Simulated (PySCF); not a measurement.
Gas-phase reaction: 3 C2HF + 2 H → C2HF3 + 2 C2H2 (acetylene)

Energies from PySCF, thermal terms from the rigid-rotor harmonic-oscillator model, ideal gas at 1 bar. † marks an energy on the PBE0/def2-TZVP geometry and frequencies; other levels use their own. CCSD(T) freezes the core. 6-31G* has spherical d functions here. Open shells (unrestricted): H (multiplicity 2); the rest are closed-shell singlets. B3LYP is the form with VWN-RPA correlation. CCSD(T) isn't extrapolated to the basis-set limit; its ΔH°(298 K) is -757.2 kJ in def2-SVP and -788.3 kJ in def2-TZVPP. The harmonic model lacks anharmonicity and excited electronic states, which grow with temperature; levels with a mode under 35 cm⁻¹ are left out.

ΔH° and ΔS° at 298 K: B3LYP/6-31G* -780 kJ, -225 J/K; BLYP/def2-TZVP† -760 kJ, -225 J/K; CCSD(T)/def2-TZVPP† -788 kJ, -225 J/K.

Task: With the heat capacities included, give log10 K (1 bar) at 600, 800, 1200, 1400, 1800 K from B3LYP/6-31G*, BLYP/def2-TZVP†, CCSD(T)/def2-TZVPP†.

Result: 
```csv
T (K),B3LYP/6-31G*,BLYP/def2-TZVP†,CCSD(T)/def2-TZVPP†
600,55.8,54.1,56.6
800,38.6,37.3,39.2
1200,21.3,20.4,21.7
1400,16.3,15.6,16.6
1800,9.7,9.1,9.9
```
